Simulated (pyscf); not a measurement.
HO–GeH₃ (SMILES [OH][GeH3]) + H₂B–F (SMILES BF) → H₂B–O–GeH₃ (SMILES B[O][GeH3]) + HF (SMILES F), a four-centre exchange (singlet surface; H–O, B–F broken, B–O, F–H formed). Single points on ωB97X-D3(BJ)/def2-SVP structures (PySCF, gas phase). Energies in eV from the separated reactants.

Small-basis levels: PySCF, no dispersion term, spherical d functions. 

Quick HF/3-21G single points give ΔE‡ = 0.03 eV and ΔE = +0.22 eV. What does ωB97M-D3(BJ)/def2-TZVP give, and how far is the quick result from it?

ωB97M-D3(BJ)/def2-TZVP gives ΔE‡ = 0.41 eV and ΔE = 0.00 eV. HF/3-21G lies 0.38 eV under it in the barrier and 0.22 eV over it in the reaction energy, so on this step it does not hold to within 0.13 eV. At HF/3-21G this geometry lies under one side, so its ΔE‡ may be no barrier of that level. ωB97M-D3(BJ)/def2-TZVP has limits of its own. On the reactant side the descent ends in an adduct with a B–O contact, 0.63 eV under the separated species and 1.03 eV under the saddle at ωB97X-D3(BJ)/def2-TZVP. On the product side the descent ends in a bound adduct, 0.36 eV under the separated species and 0.78 eV under the saddle at ωB97X-D3(BJ)/def2-TZVP. What is counted as formed (B–O) is already present as a longer contact in the reactant adduct; forming that adduct is a step of its own. This is the saddle that the search found; another between the same sides may lie lower. In the def2 sets elements up to Kr have no core potential.
